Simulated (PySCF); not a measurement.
## Proton affinities (298 K, kJ/mol) at the best site tried

Energies: ωB97X-D3(BJ)/def2-TZVP (PySCF, density fitting, integration grid level 2) on PBE0-D3(BJ)/def2-SVP structures. Enthalpies at 298.15 K use unscaled PBE0-D3(BJ)/def2-SVP harmonic frequencies.

```tsv
molecule	value	site or products
methanol, CO (CH4O)	762	C[OH2+]
methanethial, C=S (CH2S)	782	C=[SH+]
isobutyraldehyde, CC(C)C=O (C4H8O)	803	CC(C)C=[OH+]
ethanethiol, CCS (C2H6S)	806	CC[SH2+]
ethenylcyclopropane, C=CC1CC1 (C5H8)	856	C[CH+]C1CC1
methylhydrazine, CNN (CH6N2)	911	C[NH2+]N
```

Gas phase, one low conformer a species, no spin-orbit coupling; the best conformer of a species may have been missed, which can turn small differences round.

---

Level of theory: ωB97X-D3(BJ)/def2-TZVP single points in PySCF, grid level 2; every species was optimised with PBE0-D3(BJ)/def2-SVP. Enthalpies at 298.15 K use unscaled PBE0-D3(BJ)/def2-SVP harmonic frequencies.

Task: Rank by proton affinities (298 K, kJ/mol) at the best site tried, lowest first.
A. trans-1,3-pentadiene, `C=C/C=C/C` (C5H8)
B. vinyl fluoride, `C=CF` (C2H3F)
C. trifluoromethanesulfonic acid, `O=S(=O)(O)C(F)(F)F` (CHF3O3S)
D. propylene oxide, `C[C@@H]1CO1` (C3H6O)

Result: C (696), B (725), D (804), A (865).

Sites or products: vinyl fluoride: `CC=[F+]`; trans-1,3-pentadiene: `C/C=C/[CH+]C`; propylene oxide: `CC1C[OH+]1`; trifluoromethanesulfonic acid: `O=S(O)(=[OH+])C(F)(F)F`.

---

## Recombination energy (adiabatic, 0 K with zero-point energy, eV)

Level of theory: M06-2X/ma-def2-TZVP single points in PySCF, grid level 3; every species was optimised with PBE0-D3(BJ)/def2-SVP. The prefix ma- adds one diffuse s and one diffuse p function on all atoms but H. Zero-point energies come from unscaled PBE0-D3(BJ)/def2-SVP harmonic frequencies.

```csv
molecule,value
C#[NH+] ([CH2N]+),7.05
[SiH3+] ([SiH3]+),8.09
"oxomethylium, C#[O+] ([CHO]+)",8.25
"nitrosyl, N#[O+] ([NO]+)",9.43
```

Gas phase, one low conformer a species, no spin-orbit coupling; the best conformer of a species may have been missed, which can turn small differences round.

Timing: 14 timed runs behind this (inputs of 2 to 13 atoms) needed 11 s to 33 min of wall time each (median 2 min), on one thread of various AMD EPYC, Arm Neoverse and Intel Xeon processors. The hosts were shared with other jobs.
